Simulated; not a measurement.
**triplet CH2FP at 6 levels**

We compute a comparison of 6 runs (UB3LYP/STO-3G, UBLYP/STO-3G, USVWN5/STO-3G, UMP2/STO-3G, UCCSDT/STO-3G, UCCSDTQ/STO-3G) of triplet CH2FP. 

The results are computed with an electronic-structure code.

78 further runs of the same task are left out: 78 set aside as unsound or not needed.

**1. Starting point**

The species is CH2FP (5 atoms), meant as a triplet with charge 0. As SMILES of the parent species, `[H]/P=C/F`. The shape is that of a GFN2-xTB optimisation. That shape belongs to the parent species and isn't relaxed for this state.

Bond lengths: F1–C2 1.340 Å, C2–P3 1.671 Å, C2–H4 1.082 Å, P3–H5 1.399 Å. Angles: F1–C2–P3 120.7°, F1–C2–H4 111.2°, P3–C2–H4 128.2°, C2–P3–H5 93.9°.

**2. The energy at UB3LYP/STO-3G (run 1)**

in.yaml

```yaml
crystal:
  periodic: [false, false, false]
  atoms:
    - {symbol: F, position_ang: [-0.458240, -1.544070, 0.705910]}
    - {symbol: C, position_ang: [-0.281020, -0.366920, 0.090480]}
    - {symbol: P, position_ang: [1.158080, 0.468900, 0.245900]}
    - {symbol: H, position_ang: [-1.159490, -0.086220, -0.475960]}
    - {symbol: H, position_ang: [0.740670, 1.528300, -0.566320]}
basis:
  gaussian:
    orbitals: STO-3G
magnetization:
  spin_polarized: true
  initial_magnetization: 2
hamiltonian:
  xc: {name: B3LYP}
accuracy: high
```

Launch:

```bash
$ dft run in.yaml --threads 1 --pin off --max-ram 2610MiB --events-out events.jsonl --progress --plain --runs-dir runs
```

The log of the run:

```text
Warning: RAYON_NUM_THREADS=1 ignored (pool sized by the plan → 1); use --threads N
Functional definition: B3LYP
  name "B3LYP"
  parameter a0 = 0.2
  parameter ax = 0.72
  parameter ac = 0.81
  exchange = (1 - a0 - ax)*slater_x + ax*b88_x + a0*exact_x
  correlation = (1 - ac)*vwn_rpa_c + ac*lyp_c
373 factors; integrals over basis functions are off by at most 2.4e-8 eV
mean field evaluation 1: about -12912.8166 eV, gradient 4.9e0 eV
mean field evaluation 2: about -12912.9387 eV, gradient 3.4e0 eV
mean field evaluation 4: about -12913.0134 eV, gradient 3.8e-1 eV
mean field evaluation 8: about -12913.0051 eV, gradient 9.3e-3 eV
mean field evaluation 16: about -12913.0051 eV, gradient 1.4e-7 eV
mean field -12913.00506228 eV, -474.5441832896 hartree, gradient 6.1e-8 eV, S^2 2.002962; 0 other end points of the search recorded, 0 dependent functions left out
reference -12913.00508566 eV, -474.5441841487 hartree; 17, 15 occupied and 4, 6 virtual orbitals, 373 factors
Total energy: -12913.00508566 eV, -474.5441841487 hartree
```

Wall time 2.1 s (1 thread of Arm Neoverse V1, shared host); peak memory 0.13 GiB.

**3. The energy at UBLYP/STO-3G (run 2)**

Edit in.yaml of step 2 so:

```diff
@@ -15,3 +15,3 @@
 hamiltonian:
-  xc: {name: B3LYP}
+  xc: {name: BLYP}
 accuracy: high
```

Launch:

```bash
$ dft run in.yaml --threads 1 --pin off --max-ram 2610MiB --events-out events.jsonl --progress --plain --runs-dir runs
```

The log of the run:

```text
Warning: RAYON_NUM_THREADS=1 ignored (pool sized by the plan → 1); use --threads N
Functional definition: BLYP
  name "BLYP"
  parameter beta = 0.0042
  parameter a = 0.04918
  parameter b = 0.132
  parameter c = 0.2533
  parameter d = 0.349
  exchange = b88_x(beta = beta)
  correlation = lyp_c(a = a, b = b, c = c, d = d)
373 factors; integrals over basis functions are off by at most 2.4e-8 eV
mean field evaluation 1: about -12909.8738 eV, gradient 1.1e1 eV
mean field evaluation 2: about -12908.9771 eV, gradient 1.5e1 eV
mean field evaluation 4: about -12910.6322 eV, gradient 4.6e-1 eV
mean field evaluation 8: about -12910.5911 eV, gradient 1.4e-2 eV
mean field evaluation 16: about -12910.5911 eV, gradient 1.3e-7 eV
mean field -12910.59108711 eV, -474.4554713385 hartree, gradient 2.6e-8 eV, S^2 2.002100; 0 other end points of the search recorded, 0 dependent functions left out
reference -12910.59111902 eV, -474.4554725112 hartree; 17, 15 occupied and 4, 6 virtual orbitals, 373 factors
Total energy: -12910.59111902 eV, -474.4554725112 hartree
```

Run time: 1.8 s. Hardware: 1 thread of Arm Neoverse V1, shared host; peak memory 0.13 GiB.

Runs 3 to 4 aren't shown in full; the table further down has their settings and results.

**4. A single-point energy at UCCSDT/STO-3G (run 5)**

input.yaml

```yaml
basis:
  gaussian: {orbitals: STO-3G}
crystal:
  periodic: [false, false, false]
  atoms:
    - {symbol: F, position_ang: [-0.458240, -1.544070, 0.705910]}
    - {symbol: C, position_ang: [-0.281020, -0.366920, 0.090480]}
    - {symbol: P, position_ang: [1.158080, 0.468900, 0.245900]}
    - {symbol: H, position_ang: [-1.159490, -0.086220, -0.475960]}
    - {symbol: H, position_ang: [0.740670, 1.528300, -0.566320]}
magnetization: {spin_polarized: true, initial_magnetization: 2}
correlation: {method: ccsdt, frozen_orbitals: {C: 1, F: 1, H: 0, P: 5}}
accuracy: high
scf: {omitted_lower_state_checks: [cluster_reference, increment]}
```

Launch:

```bash
$ dft run input.yaml --threads 1 --pin off --max-ram 2610MiB --events-out events.jsonl --progress --plain --runs-dir runs
```

The log of the run:

```text
Warning: RAYON_NUM_THREADS=1 ignored (pool sized by the plan → 1); use --threads N
[... 11 lines left out ...]
7 core orbitals not correlated: weight in the atoms' cores, before any rotation towards them, 1.000 or more for the frozen orbitals, at most 0.000 for the correlated occupied ones
[... 31 lines left out ...]
Total energy: -12884.58471891 eV, -473.4997549348 hartree
Checks for a lower state left out: cluster_reference, increment
```

It took 1.4 s on 1 thread of Arm Neoverse V1, shared host.

**5. The energy at UCCSDTQ/STO-3G (run 6)**

run.yaml

```yaml
crystal:
  periodic: [false, false, false]
  atoms:
    - {symbol: F, position_ang: [-0.458240, -1.544070, 0.705910]}
    - {symbol: C, position_ang: [-0.281020, -0.366920, 0.090480]}
    - {symbol: P, position_ang: [1.158080, 0.468900, 0.245900]}
    - {symbol: H, position_ang: [-1.159490, -0.086220, -0.475960]}
    - {symbol: H, position_ang: [0.740670, 1.528300, -0.566320]}
basis:
  gaussian:
    orbitals: STO-3G
magnetization:
  spin_polarized: true
  initial_magnetization: 2
correlation:
  method: ccsdtq
  frozen_orbitals: {C: 1, F: 1, H: 0, P: 5}
accuracy: high
scf:
  omitted_lower_state_checks: [cluster_reference, increment]
```

Launch:

```bash
$ dft run run.yaml --threads 1 --pin off --max-ram 2610MiB --events-out events.jsonl --progress --plain --runs-dir runs
```

The log of the run:

```text
Warning: RAYON_NUM_THREADS=1 ignored (pool sized by the plan → 1); use --threads N
[... 11 lines left out ...]
7 core orbitals not correlated: weight in the atoms' cores, before any rotation towards them, 1.000 or more for the frozen orbitals, at most 0.000 for the correlated occupied ones
[... 34 lines left out ...]
Total energy: -12884.58435321 eV, -473.4997414957 hartree
Checks for a lower state left out: cluster_reference, increment
```

It took 1.8 min on 1 thread of Arm Neoverse V1, shared host; peak memory 0.65 GiB.

**6. Overview of the runs**

| run | level | frozen core orbitals | energy (Eh) | ⟨S²⟩ | wall time |
| --- | --- | --- | --- | --- | --- |
| 1 | UB3LYP/STO-3G | – | -474.544184 | 2.003 | 2.1 s |
| 2 | UBLYP/STO-3G | – | -474.455473 | 2.002 | 1.8 s |
| 3 | USVWN5/STO-3G | – | -472.226552 | 2.002 | 1.1 s |
| 4 | UMP2/STO-3G | 7 | -473.467244 | 2.015 | 0.16 s |
| 5 | UCCSDT/STO-3G | 7 | -473.499755 | 2.015 | 1.4 s |
| 6 | UCCSDTQ/STO-3G | 7 | -473.499741 | 2.015 | 1.8 min |

**7. Outcome**

| quantity | value |
| --- | --- |
| run 6: total energy | -473.49974 Eh |
| run 6: correlation energy (7 core orbitals frozen) | -105.8 mEh |
| run 6: ⟨S²⟩ of the reference determinant | 2.015 |
| run 6: T1 diagnostic | 0.015 |

What this shows: Totals of different functionals can't be ranked against each other. In runs 1, 2, 3, 4, 5, 6 the basis is minimal, so the values are rough. All runs together took 1.9 min, the longest 1.8 min.
